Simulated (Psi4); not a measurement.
# H2S2 (SMILES SS): PBE/def2-TZVPP

Aim: the vertical ionisation energy of H2S2 at PBE/def2-TZVPP, from 2 runs. 

Program for the calculation: Psi4 1.11.

1 further run of the same task is left out (it didn't finish).

## Step 1: Starting point

H2S2 has 4 atoms, charge 0, and is taken as a singlet. SMILES: `SS`. The coordinates come from a PBE0-D4/def2-TZVP relaxation.

Bond lengths: S1–S2 2.046 Å, S1–H3 1.347 Å, S2–H4 1.347 Å. Angles: S1–S2–H4 98.6°, S2–S1–H3 98.6°.

## Step 2: Energy and forces at PBE/def2-TZVPP

File h2s2.py:

```python
import psi4

psi4.set_memory(2200000000)
psi4.set_num_threads(1)
psi4.set_output_file('psi4.out', False)

mol = psi4.geometry("""
0 1
S      1.48245235    -1.49139075     0.31499845
S      0.11379931     2.11944123     0.12729195
H     -0.42598206    -2.55602466     1.61926852
H     -1.17028849     1.92799308    -2.06159672
units bohr
symmetry c1
""")

psi4.set_options(dict(puream=True, e_convergence=1e-09, d_convergence=1e-08, scf_type='pk', dft_radial_points=99, dft_spherical_points=590))

result, w = psi4.gradient('pbe/def2-TZVPP', return_wfn=True)
psi4.oeprop(w, 'LOWDIN_CHARGES', 'QUADRUPOLE', 'WIBERG_LOWDIN_INDICES', title='PBE')
print('gradient / Eh bohr^-1')
print(result.np.round(6))
print(f'energy = {w.energy():.10f} Eh')
```

Run with:

```console
$ python h2s2.py
```

psi4.out:

```text
[...]
  Running in c1 symmetry.
[...]
  Nuclear repulsion =   85.443143548822533
[...]
  Multiplicity = 1
[...]
  Nalpha       = 17
  Nbeta        = 17
[...]
    Number of basis functions: 112
[...]
   @RKS iter   1:  -797.18127434516464   -4.87667e-02   5.06987e-03 ADIIS/DIIS
[...]
   @RKS iter  10:  -797.26870127359609   -4.36557e-11   4.91444e-09 DIIS
[...]
    Orbital Energies [Eh]
    ---------------------
    Doubly Occupied:
       1A    -88.072429     2A    -88.072429     3A     -7.697300
       4A     -7.697262     5A     -5.720329     6A     -5.720105
       7A     -5.715486     8A     -5.715445     9A     -5.708058
      10A     -5.708058    11A     -0.740850    12A     -0.609695
      13A     -0.416624    14A     -0.368115    15A     -0.325208
      16A     -0.231450    17A     -0.230524
[...]
  @RKS Final Energy:  -797.26870127359609
   => Energetics <=
    Nuclear Repulsion Energy =             85.4431435488225333
    One-Electron Energy =               -1271.2988251553761074
    Two-Electron Energy =                 440.3516330382306023
    DFT Exchange-Correlation Energy =     -51.7646527052730860
    Empirical Dispersion Energy =           0.0000000000000000
    VV10 Nonlocal Energy =                  0.0000000000000000
    Total Energy =                       -797.2687012735960934
[...]
  -Total Gradient:
     Atom            X                  Y                   Z
    ------   -----------------  -----------------  -----------------
       1       -0.006477493392     0.003533949792     0.002326211034
       2       -0.000734714694    -0.006371966153    -0.004321644358
       3        0.004176477310     0.002804026192    -0.003022246094
       4        0.003035453816     0.000033878918     0.005017601424
[...]
 Multipole Moments:
 ------------------------------------------------------------------------------------
     Multipole            Electronic (a.u.)      Nuclear  (a.u.)        Total (a.u.)
 ------------------------------------------------------------------------------------
 L = 1.  Multiply by 2.5417464519 to convert [e a0] to [Debye]
 Dipole X            :          1.1132238           -1.5340099           -0.4207861
 Dipole Y            :          0.4379942           -0.6035486           -0.1655544
 Dipole Z            :          0.3084663           -0.4250601           -0.1165938
 Magnitude           :                                                    0.4669725
 L = 2.  Multiply by 1.3450342976 to convert [e a0^2] to [Debye ang]
 Quadrupole XX       :        -40.2398668           20.1282250          -20.1116417
 Quadrupole XY       :         39.3720420          -39.2902284            0.0818136
[...]
```

On the terminal:

```text
gradient / Eh bohr^-1
[[-6.477e-03  3.534e-03  2.326e-03]
 [-7.350e-04 -6.372e-03 -4.322e-03]
 [ 4.176e-03  2.804e-03 -3.022e-03]
 [ 3.035e-03  3.400e-05  5.018e-03]]
energy = -797.2687012736 Eh
```

Wall time 12 s (1 thread of Intel Xeon 6975P-C (Granite Rapids), shared host); peak memory 0.8 GiB.

## Step 3: The doublet cation, same level

File input.json:

```json
{
 "schema_name": "qcschema_input",
 "schema_version": 1,
 "molecule": {
  "schema_name": "qcschema_molecule",
  "schema_version": 2,
  "symbols": ["S", "S", "H", "H"],
  "geometry": [1.48245235, -1.49139075, 0.31499845, 0.11379931, 2.11944123, 0.12729195, -0.42598206, -2.55602466, 1.61926852, -1.17028849, 1.92799308, -2.06159672],
  "molecular_charge": 1,
  "molecular_multiplicity": 2,
  "fix_symmetry": "c1"
 },
 "driver": "gradient",
 "model": {
  "method": "pbe",
  "basis": "def2-TZVPP"
 },
 "keywords": {
  "reference": "uks",
  "puream": true,
  "e_convergence": 1e-09,
  "d_convergence": 1e-08,
  "scf_type": "pk",
  "dft_radial_points": 99,
  "dft_spherical_points": 590,
  "maxiter": 100
 }
}
```

Run with:

```console
$ psi4 --qcschema input.json -n 1 --memory 2200MB
```

stdout:

```text
[...]
  Running in c1 symmetry.
[...]
  Nuclear repulsion =   85.443143548822533
[...]
  Multiplicity = 2
[...]
  Nalpha       = 17
  Nbeta        = 16
[...]
    Number of basis functions: 112
[...]
   @UKS iter   1:  -796.88480918196660    2.47698e-01   3.88029e-03 ADIIS/DIIS
[...]
   @UKS iter  20:  -796.91112924616891   -5.11591e-12   1.17124e-09 DIIS
[...]
   @S^2 Observed:                7.529840032E-01
[...]
    Orbital Energies [Eh]
    ---------------------
    Alpha Occupied:
       1A    -88.374262     2A    -88.374262     3A     -7.996308
       4A     -7.996271     5A     -6.017945     6A     -6.017700
       7A     -6.015316     8A     -6.015303     9A     -6.009954
      10A     -6.009924    11A     -1.028450    12A     -0.893575
      13A     -0.688674    14A     -0.646605    15A     -0.596892
      16A     -0.522233    17A     -0.510018
    Alpha Virtual:
      18A     -0.335937    19A     -0.255421    20A     -0.253166
      21A     -0.100357    22A     -0.085480    23A     -0.076576
      24A     -0.051946    25A     -0.051299    26A     -0.031120
[...]
  @UKS Final Energy:  -796.91112924616891
   => Energetics <=
    Nuclear Repulsion Energy =             85.4431435488225333
    One-Electron Energy =               -1261.5077183177995721
    Two-Electron Energy =                 430.6056627815719366
    DFT Exchange-Correlation Energy =     -51.4522172587637385
    Empirical Dispersion Energy =           0.0000000000000000
    VV10 Nonlocal Energy =                  0.0000000000000000
    Total Energy =                       -796.9111292461689118
[...]
 Multipole Moments:
 ------------------------------------------------------------------------------------
     Multipole            Electronic (a.u.)      Nuclear  (a.u.)        Total (a.u.)
 ------------------------------------------------------------------------------------
 L = 1.  Multiply by 2.5417464519 to convert [e a0] to [Debye]
 Dipole X            :          0.9016446           -1.5340099           -0.6323653
 Dipole Y            :          0.3547515           -0.6035486           -0.2487971
 Dipole Z            :          0.2498372           -0.4250601           -0.1752229
 Magnitude           :                                                    0.7017755
[...]
  -Total Gradient:
     Atom            X                  Y                   Z
    ------   -----------------  -----------------  -----------------
       1       -0.017658977632    -0.007139200379    -0.011423225964
       2       -0.020717392475    -0.007960216040     0.000792525679
       3        0.017603889132     0.008919527170     0.009093057425
       4        0.020772111892     0.006179742341     0.001537539231
[...]
```

The result, in JSON:

```text
{
 "driver": "gradient",
 "model": {
  "method": "pbe",
  "basis": "def2-TZVPP"
 },
 "success": true,
 "return_result": [-0.01765897763178706, -0.007139200379183169, -0.011423225963732936, -0.020717392474668098, -0.007960216039982676, 0.0007925256786265045, 0.017603889132318085, 0.008919527170494324, 0.009093057425497736, 0.020772111891598583, 0.006179742341040527, 0.0015375392314523895],
 "properties": {
  "calcinfo_nbasis": 112,
  "calcinfo_nmo": 112,
  "calcinfo_nalpha": 17,
  "calcinfo_nbeta": 16,
  "calcinfo_natom": 4,
  "nuclear_repulsion_energy": 85.44314354882253,
  "return_energy": -796.9111292461689,
  "return_gradient": [-0.01765897763178706, -0.007139200379183169, -0.011423225963732936, -0.020717392474668098, -0.007960216039982676, 0.0007925256786265045, 0.017603889132318085, 0.008919527170494324, 0.009093057425497736, 0.020772111891598583, 0.006179742341040527, 0.0015375392314523895],
  "scf_one_electron_energy": -1261.5077183177996,
  "scf_two_electron_energy": 430.60566278157194,
  "scf_xc_energy": -51.45221725876374,
  "scf_dipole_moment": [-0.6323652919345375, -0.2487970949084835, -0.17522290198266494],
  "scf_total_energy": -796.9111292461689,
  "scf_total_gradient": [-0.01765897763178706, -0.007139200379183169, -0.011423225963732936, -0.020717392474668098, -0.007960216039982676, 0.0007925256786265045, 0.017603889132318085, 0.008919527170494324, 0.009093057425497736, 0.020772111891598583, 0.006179742341040527, 0.0015375392314523895],
  "scf_iterations": 20
 }
}
```

Run time: 23 s. Hardware: 1 thread of Intel Xeon 6975P-C (Granite Rapids), shared host; peak memory 0.8 GiB.

## Step 4: Results

Level: PBE/def2-TZVPP.

| quantity | value |
| --- | --- |
| singlet H2S2: total energy | -797.26870 Eh |
| singlet H2S2: dipole moment | 1.19 D |
| singlet H2S2: HOMO energy | -6.27 eV |
| singlet H2S2: LUMO energy | -1.91 eV |
| singlet H2S2: HOMO–LUMO gap | 4.37 eV |
| singlet H2S2: largest force on an atom | 0.398 eV/Å |
| doublet cation: total energy | -796.91113 Eh |
| doublet cation: HOMO energy (highest over α and β) | -13.29 eV |
| doublet cation: LUMO energy (lowest over α and β) | -13.21 eV |
| doublet cation: ⟨S²⟩ | 0.753 |
| doublet cation: largest force on an atom | 1.142 eV/Å |
| vertical ionisation energy (to the doublet cation) | 9.730 eV |

In words: Removing an electron at fixed nuclei costs 9.73 eV (939 kJ/mol). The largest force (singlet H2S2) is 0.40 eV/Å: the shape isn't a stationary point for this species at this level. The negative HOMO energy of the first species, 6.27 eV, lies 3.46 eV below that difference.
